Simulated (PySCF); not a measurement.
A series of derivatives of c1cnoc1

Parent skeleton `[cH:1]1[cH:2][n:3][o:4][cH:5]1`; one hydrogen on atom 2 is replaced by X. Hydrogens on one atom are averaged.

[PySCF: GIAO PBE0/pcSseg-1 shieldings; GFN2-xTB structure; in vacuum; single conformer; averaged over atoms made equivalent by symmetry, fast rotation or ring inversion; non-relativistic Hamiltonian]

Referencing at the same level of theory: ¹³C and ¹H against TMS; ¹⁵N vs NH3; ¹⁷O against H2O.

Parent (X = H): C1 110.7, C2 152.8, N3 423.9, O4 410.4, C5 164.8, H(C1) 6.55, H(C5) 8.68 ppm. Effects are Δδ = δ(X) − δ(H), positive for deshielding.

**Question.** Give Δδ (ppm) for X = SSiH3, OCH3, isopropenyl.

**Answer.** 
```csv
X,SMILES,C1,C2,N3,O4,C5,H(C1),H(C5)
SSiH3,[SiH3]Sc1ccon1,+1.6,+13.2,-32.9,-8.6,+1.8,-0.06,-0.22
OCH3,COc1ccon1,-8.0,+26.1,-57.2,-55.1,+1.0,-0.46,-0.40
isopropenyl,C=C(C)c1ccon1,-2.0,+13.9,-7.8,-13.2,+0.6,+0.23,-0.17
```

**Question.** Which position responds most, and to which substituents?

**Answer.** N3: from -57.2 ppm with OCH3 to -7.8 ppm with isopropenyl.

Unscaled 17O shifts of doubly bonded oxygen tend to come out too high, by tens of ppm or more. Experimental scales use liquid or dissolved standards, which lie at an offset from isolated NH3 (liquid NH3: subtract about 20 ppm) and H2O (liquid H2O: subtract about 36 ppm). Unscaled 15N shifts of sp2 nitrogen come out 20 to 40 ppm too high even then.

Timing: 4 timed runs behind this (PBE0/pcSseg-1 NMR shielding; inputs of 8 to 15 atoms) took 5.8 to 37 s of wall time each, on one thread of AMD EPYC or Arm Neoverse V1 (where recorded). Some hosts were shared with other jobs, which can slow a run.
